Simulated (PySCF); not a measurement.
Q: What does the GFN2-xTB structure of InChI=1S/C4H8O/c1-3-5-4-2/h3H,1,4H2,2H3 look like in three dimensions?

A: 
```
atom  x, y, z in Å
C1     1.954   -0.518   -0.979
C2     1.507   -0.671    0.258
O3     0.306   -0.331    0.774
C4    -0.635    0.276   -0.092
C5    -1.895    0.566    0.708
H6     2.944   -0.844   -1.235
H7     1.375   -0.075   -1.769
H8     2.116   -1.119    1.032
H9    -0.217    1.207   -0.500
H10   -0.858   -0.400   -0.929
H11   -2.639    1.034    0.069
H12   -1.663    1.232    1.535
H13   -2.300   -0.358    1.111
```

Any rigid rotation of these coordinates is as good. Atoms count from 1 in this order. The 2 C–C bonds span 1.324 Å (C1=C2, drawn double) to 1.520 Å (C4–C5, drawn single), a spread of 0.196 Å. Of the pairs four or more bonds apart, C4···H7 is among the closest relative to their van der Waals radii: 2.64 Å, 91 % of the sum of Bondi's values. The 2 C–O bonds span 1.351 Å (C2–O3, drawn single) to 1.415 Å (O3–C4, drawn single), a spread of 0.064 Å. The 5 heavy atoms lie in one plane (0.001 Å rms).

Bonds between heavy atoms (Å): C1=C2 1.324, C2–O3 1.351, O3–C4 1.415, C4–C5 1.520.

The geometry is computed with GFN2-xTB (gas phase).

Point group: Cs (tolerance 0.08 Å). Not checked by GFN2-xTB frequencies. One conformer, not necessarily the lowest (C1–C2–O3–C4 0°, C2–O3–C4–C5 180°).

Timing: the TDDFT CAM-B3LYP/def2-SVPD run behind this (13 atoms in its input) needed 18 s of wall time on one thread (processor not recorded).
